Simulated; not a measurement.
in.yaml

```yaml
crystal:
  periodic: [false, false, false]
  atoms:
    - {symbol: Hf, position_ang: [0.000133, 0.000000, 0.166127]}
    - {symbol: C, position_ang: [-0.003318, 0.000000, -2.023573]}
    - {symbol: H, position_ang: [0.007967, -0.897604, -2.652673]}
    - {symbol: H, position_ang: [0.007967, 0.897604, -2.652673]}
basis:
  gaussian: {orbitals: def2-SVP}
total_charge: 1
magnetization: {spin_polarized: false, initial_magnetization: 3}
hamiltonian: {xc: hf}
accuracy: high
scf: {lower_state_search: off}
output: {orbitals: {seedname: orbitals}}
```

```sh
$ dft run in.yaml --threads 1 --pin off --events-out ev --progress --plain --max-ram 2393MiB
```

(1) Roughly how long does this take on 1 thread of Arm Neoverse V1, shared host, and how much host memory?

```
these checks for a lower state are left out or cut short: stability, starts, cluster_reference, orbital_swaps, neighbouring_geometries, increment
1216 factors; integrals over basis functions are off by at most 3.4e-9 eV
mean field evaluation 1: about -2336.4713 eV, gradient 3.9e1 eV
mean field evaluation 2: about -2336.4769 eV, gradient 3.9e1 eV
mean field evaluation 4: about -2342.4033 eV, gradient 9.0e0 eV
mean field evaluation 8: about -2342.8381 eV, gradient 6.7e-1 eV
mean field evaluation 16: about -2342.8473 eV, gradient 6.6e-2 eV
mean field evaluation 32: about -2343.5380 eV, gradient 8.7e-9 eV
mean field -2343.53799031 eV, -86.1234326369 hartree, gradient 8.7e-9 eV, S^2 3.750000; 0 other end points of the search recorded, 0 dependent functions left out
reference -2343.53799031 eV, -86.1234326369 hartree; 11, 8 occupied and 45, 48 virtual orbitals, 1216 factors
Total energy: -2343.53799031 eV, -86.1234326369 hartree
Checks for a lower state left out: stability, starts, cluster_reference, orbital_swaps, neighbouring_geometries, increment
```

Results:

(1) 1.1 s wall and 0.17 GiB.
